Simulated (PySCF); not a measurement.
**Electronic absorption of 1-chlorocyclopentene**

1-chlorocyclopentene, C5H7Cl.
SMILES with atom numbers: `[Cl:1][C:2]1=[CH:3][CH2:4][CH2:5][CH2:6]1` (hydrogens: H7 on C3; H8, H9 on C4; H10, H11 on C5; H12, H13 on C6)

Computed with TDDFT B3LYP/def2-SVPD, vertical, gas phase, core orbitals frozen in the response (PySCF 2.14.0, density-fitted response routines). The structure is a single GFN2-xTB conformer in the gas phase; no vibrational or solvent corrections.

```json
{"state": "S1", "E (eV)": "6.09", "λ (nm)": "203.5", "ν̃ (cm⁻¹)": "49150", "f": "0.0025", "|μ| (D)": "0.33", "main configurations (H = HOMO, L = LUMO)": "H→L+1 (95%)"}
{"state": "S2", "E (eV)": "6.42", "λ (nm)": "193.2", "ν̃ (cm⁻¹)": "51750", "f": "0.226", "|μ| (D)": "3.05", "main configurations (H = HOMO, L = LUMO)": "H→L (84%), H→L+2 (10%)"}
{"state": "S3", "E (eV)": "6.44", "λ (nm)": "192.5", "ν̃ (cm⁻¹)": "51950", "f": "0.028", "|μ| (D)": "1.06", "main configurations (H = HOMO, L = LUMO)": "H→L+2 (84%), H→L (9%)"}
{"state": "S4", "E (eV)": "7.07", "λ (nm)": "175.3", "ν̃ (cm⁻¹)": "57060", "f": "0.0013", "|μ| (D)": "0.22", "main configurations (H = HOMO, L = LUMO)": "H→L+3 (88%)"}
{"state": "S5", "E (eV)": "7.10", "λ (nm)": "174.6", "ν̃ (cm⁻¹)": "57280", "f": "0.0016", "|μ| (D)": "0.25", "main configurations (H = HOMO, L = LUMO)": "H-1→L (97%)"}
{"state": "S6", "E (eV)": "7.15", "λ (nm)": "173.4", "ν̃ (cm⁻¹)": "57660", "f": "0.0012", "|μ| (D)": "0.21", "main configurations (H = HOMO, L = LUMO)": "H→L+4 (84%), H→L+3 (9%)"}
{"state": "S7", "E (eV)": "7.41", "λ (nm)": "167.3", "ν̃ (cm⁻¹)": "59790", "f": "0.050", "|μ| (D)": "1.33", "main configurations (H = HOMO, L = LUMO)": "H→L+5 (96%)"}
{"state": "S8", "E (eV)": "7.71", "λ (nm)": "160.7", "ν̃ (cm⁻¹)": "62210", "f": "0.0039", "|μ| (D)": "0.36", "main configurations (H = HOMO, L = LUMO)": "H→L+6 (96%)"}
```

Triplets, Tamm–Dancoff:

```tsv
state	E (eV)	λ (nm)	main configurations (H = HOMO, L = LUMO)
T1	4.19	296.2	H→L (95%)
T2	5.89	210.6	H→L+1 (66%), H→L+2 (24%)
T3	6.21	199.8	H→L+2 (64%), H→L+1 (30%)
```

The lowest singlet comes at 203 nm (588 kJ/mol) in the ultraviolet; it is very weak; its leading configuration is HOMO→LUMO+1 (95%). The strongest level in the table is S2 at 6.42 eV (193 nm, f = 0.226). Löwdin shares by element: HOMO carbon 62% or more, chlorine 21% (atoms not listed hold the other 17%); LUMO carbon 62% or more, chlorine 11%, hydrogen 7% or more (atoms not listed hold the other 20%). Weighted by f, the mean energy of these states is 6.60 eV. Of the 8 states listed, 3 reach f = 0.01 and none stays under 0.0005. The listed states span 1.62 eV, and the widest gap between neighbours is 0.63 eV (S3 to S4). Singlets were solved by full linear response, triplets in the Tamm–Dancoff approximation.

The TDDFT B3LYP/def2-SVPD run behind this (13 atoms in its input) took 35 s of wall time on one thread (processor not recorded).
